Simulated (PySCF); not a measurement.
# AlNH4 (AlH2(NH2)) at 3 levels

Wanted: a comparison of 3 runs (HF-D3(BJ)/6-311G**, HF/def2-TZVPPD) of AlNH4 (AlH2(NH2)). The job is set up through a Python script.

The calculation is run with PySCF 2.14.0.

4 further runs of the same task are left out: 1 that didn't finish, 3 set aside as unsound or not needed.

### 1 The molecule

AlNH4: 6 atoms, total charge 0, spin state singlet. As SMILES, `[H][Al]([H])[NH2]`. Geometry: a GFN2-xTB relaxation, a rough one for these elements and not checked as a minimum.

Bond lengths: Al1–N4 1.775 Å, Al1–H2 1.541 Å, Al1–H3 1.542 Å, N4–H5 1.014 Å, N4–H6 1.014 Å. Angles: Al1–N4–H5 127.0°, Al1–N4–H6 126.7°, H2–Al1–N4 121.7°, H3–Al1–N4 121.7°, H5–N4–H6 106.3°, H2–Al1–H3 116.6°.

### 2 The charge distribution at HF-D3(BJ)/6-311G(d,p) (run 1)

Input file job.py:

```python
import numpy
from pyscf import gto, scf, lo

mol = gto.M(
    atom='''
Al   0.411220   0.709780   0.004090
H    1.951140   0.754090   0.040220
H   -0.317540   2.068550  -0.020570
N   -0.477760  -0.827010  -0.006690
H   -0.803830  -1.337930  -0.819770
H   -0.763230  -1.367490   0.802720
''',
    basis='6-311g**',
    symmetry=True,
    verbose=4,
    spin=0,
    max_memory=1860,
)

hf = scf.RHF(mol)
hf.disp = 'd3bj'
hf.kernel()

e_tot = hf.e_tot
print('Final energy', e_tot)
hf.analyze()
quad = hf.quad_moment()
occ = hf.mo_coeff[:, hf.mo_occ > 0]
iaos = lo.vec_lowdin(lo.iao.iao(mol, occ), hf.get_ovlp())
c = iaos.T @ hf.get_ovlp() @ occ
pop_iao, q_iao = scf.hf.mulliken_pop(lo.iao.reference_mol(mol), (c * hf.mo_occ[hf.mo_occ > 0]) @ c.T, numpy.eye(c.shape[0]), verbose=0)
print('IAO charges', numpy.round(q_iao, 4))
```

Launch:

```sh
$ OMP_NUM_THREADS=1 python job.py
```

The program printed:

```text
PySCF version 2.14.0

[... 74 lines left out ...]
DFT Exchange-Correlation Energy =      -26.269876891065451
[... 15 lines left out ...]
MO #13  energy= 0.0430336264206161 occ= 0
[... 13 lines left out ...]
MO #27  energy= 0.64586786258503   occ= 0
[... 13 lines left out ...]
MO #41  energy= 1.72766940856555   occ= 0
[... 13 lines left out ...]
MO #55  energy= 2.93981947850005   occ= 0
[... 90 lines left out ...]
Dipole moment(X, Y, Z, Debye): -0.65331, -1.12322, -0.00749
[... 2 lines left out ...]
IAO charges [ 1.0362 -0.2943 -0.2941 -0.9609  0.2567  0.2565]
```

Run time: 0.88 s. Hardware: 1 thread of Arm Neoverse V2, shared host; peak memory 0.14 GiB.

Atomic charges (e):

| atom | Mulliken | IAO |
| --- | --- | --- |
| Al1 | +1.002 | +1.036 |
| H2 | -0.297 | -0.294 |
| H3 | -0.297 | -0.294 |
| N4 | -0.860 | -0.961 |
| H5 | +0.226 | +0.257 |
| H6 | +0.226 | +0.257 |

### 3 Energy and one-electron properties at HF-D3(BJ)/6-311G(d,p) (density fitting with def2-universal-jkfit) (run 2)

Input file run.py:

```python
import numpy
from pyscf import gto, scf, lo

system = gto.Mole()
system.atom = '''
Al     0.411220     0.709780     0.004090
H      1.951140     0.754090     0.040220
H     -0.317540     2.068550    -0.020570
N     -0.477760    -0.827010    -0.006690
H     -0.803830    -1.337930    -0.819770
H     -0.763230    -1.367490     0.802720
'''
system.verbose = 4
system.basis = '6-311g**'
system.symmetry = True
system.max_memory = 1860
system.charge = 0
system.spin = 0
system.build()

myscf = system.RHF()
myscf = myscf.density_fit(auxbasis='def2-universal-jkfit')
myscf.disp = 'd3bj'
myscf.kernel()

e_tot = myscf.e_tot
print('E = %.10f Eh' % e_tot)
dip = myscf.dip_moment()
pop, q = myscf.mulliken_pop()
quad = myscf.quad_moment()
occ = myscf.mo_coeff[:, myscf.mo_occ > 0]
iaos = lo.vec_lowdin(lo.iao.iao(system, occ), myscf.get_ovlp())
c = iaos.T @ myscf.get_ovlp() @ occ
pop_iao, q_iao = scf.hf.mulliken_pop(lo.iao.reference_mol(system), (c * myscf.mo_occ[myscf.mo_occ > 0]) @ c.T, numpy.eye(c.shape[0]), verbose=0)
print('IAO charges', numpy.round(q_iao, 4))
```

Launch:

```sh
$ OMP_NUM_THREADS=1 python run.py
```

The program printed:

```text
PySCF version 2.14.0

[... 67 lines left out ...]
converged SCF energy = -298.744400296676
[... 1 line left out ...]
Dipole moment(X, Y, Z, Debye): -0.65337, -1.12333, -0.00749
[... 78 lines left out ...]
IAO charges [ 1.0362 -0.2943 -0.2942 -0.9609  0.2567  0.2565]
```

It took 0.74 s on 1 thread of Arm Neoverse V2, shared host; peak memory 0.13 GiB.

Atomic charges (e):

| atom | Mulliken | IAO |
| --- | --- | --- |
| Al1 | +1.003 | +1.036 |
| H2 | -0.297 | -0.294 |
| H3 | -0.297 | -0.294 |
| N4 | -0.860 | -0.961 |
| H5 | +0.226 | +0.257 |
| H6 | +0.226 | +0.257 |

### 4 The polarisability at HF/def2-TZVPPD (run 3)

Input file calc.py:

```python
import numpy
from pyscf import gto, scf
from pyscf.prop.polarizability import rhf

system = gto.M(
    atom='''
Al
H 1 1.540981
H 1 1.542062 2 116.57065
N 1 1.775423 2 121.6953 3 -179.93193
H 4 1.01413 1 127.00947 2 -93.23366
H 4 1.014276 5 106.31125 1 179.82272
''',
    basis='def2-tzvppd',
    verbose=3,
    max_memory=1860,
    spin=0,
    charge=0,
)

mf = scf.RHF(system)
mf.kernel()

e_tot = mf.e_tot
print('Final energy', e_tot)
pol = rhf.Polarizability(mf)
alpha = pol.polarizability()
print('isotropic polarizability %.4f bohr^3' % (numpy.trace(alpha) / 3))
alpha_w = pol.polarizability_with_freq(freq=0.0428)
beta = pol.hyper_polarizability()
```

Launch:

```sh
$ OMP_NUM_THREADS=1 python calc.py
```

The program printed:

```text
converged SCF energy = -298.737373259158
Final energy -298.73737325915806
isotropic polarizability 34.2772 bohr^3
```

It took 4.7 min on 1 thread of Arm Neoverse V2, shared host; peak memory 0.64 GiB.

### 5 The series

| run | level | integral approximation | task | energy (Eh) | dipole moment (D) | HOMO energy (eV) | LUMO energy (eV) | wall time |
| --- | --- | --- | --- | --- | --- | --- | --- | --- |
| 1 | HF-D3(BJ)/6-311G** | none | properties | -298.744410 | 1.30 | -10.12 | 1.17 | 0.88 s |
| 2 | HF-D3(BJ)/6-311G** (density fitting with def2-universal-jkfit) | def2-universal-jkfit | properties | -298.744400 | 1.30 | -10.12 | 1.17 | 0.74 s |
| 3 | HF/def2-TZVPPD | none | polarizability | -298.737373 | 1.18 | -10.23 | 1.32 | 4.7 min |

### 6 Outcome

| quantity | value |
| --- | --- |
| run 3: total energy | -298.73737 Eh |
| run 3: dipole moment | 1.18 D |
| run 3: HOMO energy | -10.23 eV |
| run 3: LUMO energy | 1.32 eV |
| run 3: HOMO–LUMO gap | 11.55 eV |
| run 3: mean static polarisability | 34.3 bohr³ |
| run 3: mean polarisability at ω = 0.0428 Eh | 34.6 bohr³ |

The dipole moment (its size) runs from 1.18 D (HF/def2-TZVPPD) to 1.30 D (HF-D3(BJ)/6-311G**). The HOMO–LUMO gap runs from 11.29 eV (HF-D3(BJ)/6-311G**) to 11.55 eV (HF/def2-TZVPPD). All runs together took 4.8 min, the longest 4.7 min.
